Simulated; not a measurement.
The input, for the program:

```yaml
crystal:
  periodic: [false, false, false]
  atoms:
    - {symbol: O, position_ang: [0.000000, -0.114833, 0.934723]}
    - {symbol: O, position_ang: [0.000000, 0.114833, -0.934723]}
    - {symbol: H, position_ang: [0.000000, 0.851694, 1.008223]}
    - {symbol: H, position_ang: [0.000000, -0.851694, -1.008223]}
basis:
  gaussian: {orbitals: cc-pVDZ}
total_charge: 1
magnetization: {spin_polarized: true, initial_magnetization: 3}
hamiltonian: {xc: {name: CAM-B3LYP}}
```

```sh
$ dft run in.yaml --threads 1 --pin off --events-out ev --progress --plain --max-ram 2393MiB
```

Output:

```
  # Exact exchange under (alpha + beta erf(omega r))/r, Becke's under what is left of 1/r.
349 factors; integrals over basis functions are off by at most 1.5e-3 eV
102 factors; integrals over basis functions are off by at most 7.1e-6 eV
mean field evaluation 1: about -4106.2213 eV, gradient 2.9e1 eV
mean field evaluation 2: about -4107.7627 eV, gradient 2.1e1 eV
mean field evaluation 4: about -4109.2970 eV, gradient 5.7e-1 eV
mean field evaluation 8: about -4109.3934 eV, gradient 3.7e-2 eV
mean field evaluation 16: about -4109.3934 eV, gradient 3.6e-5 eV
mean field -4109.39342185 eV, -151.0174228059 hartree, gradient 2.4e-5 eV, S^2 3.759013; 1 other end points of the search recorded, 0 dependent functions left out
reference -4109.39347951 eV, -151.0174249252 hartree; 10, 7 occupied and 28, 31 virtual orbitals, 349 factors
Total energy: -4109.39347951 eV, -151.0174249252 hartree
```

Ran on 1 thread of Arm Neoverse V2, shared host: 0.87 s wall, 0.08 GiB peak host memory.
